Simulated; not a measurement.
AlFH₃P (`[F][AlH][PH2]`). The species carries charge 0 and has multiplicity 1.

Z-matrix (Å, degrees):
```
Al
P 1 2.314
F 1 1.651 2 117.2
H 1 1.578 2 125.4 3 -176.0
H 2 1.422 1 91.6 3 -140.5
H 2 1.421 1 92.0 3 -46.0
```

**Question.** List the harmonic frequencies (cm⁻¹, unscaled) at PBE0-D4/def2-TZVP. (Estimate.)

**Answer.** Computed: 123, 165, 379, 416, 558, 589, 681, 840, 1085, 1953, 2398, 2413.

**Question.** Is this a minimum?

**Answer.** Yes, all 12 modes are real.

**Question.** Give the ideal-gas thermochemistry at 298.15 K and 1 bar (rigid rotor, harmonic oscillator; point group C1, symmetry number 1).

**Answer.** Zero-point energy 69.4 kJ/mol; H(298) − E = 85.9 kJ/mol; entropy 305.8 J/(mol·K), of which translation 163.5, rotation 104.3, vibration 37.9; G(298) − E = -5.3 kJ/mol.

**Question.** And at 400, 500, 600, 800 and 1000 K?

**Answer.** 
| T (K) | H − E (kJ/mol) | S (J/mol/K) | G − E (kJ/mol) |
| --- | --- | --- | --- |
| 400 | 94.3 | 330.2 | -37.7 |
| 500 | 103.5 | 350.6 | -71.8 |
| 600 | 113.3 | 368.4 | -107.7 |
| 800 | 134.2 | 398.5 | -184.5 |
| 1000 | 156.6 | 423.4 | -266.8 |

Wall-clock times of runs on this molecule (6 atoms): PBE0-D4/def2-TZVP relaxation, 11 s; PBE0-D4/def2-TZVP vibrational analysis, 34 s. They ran on 2 threads of Intel Xeon at 2.6 GHz. The hosts were shared, and the program was a development build.
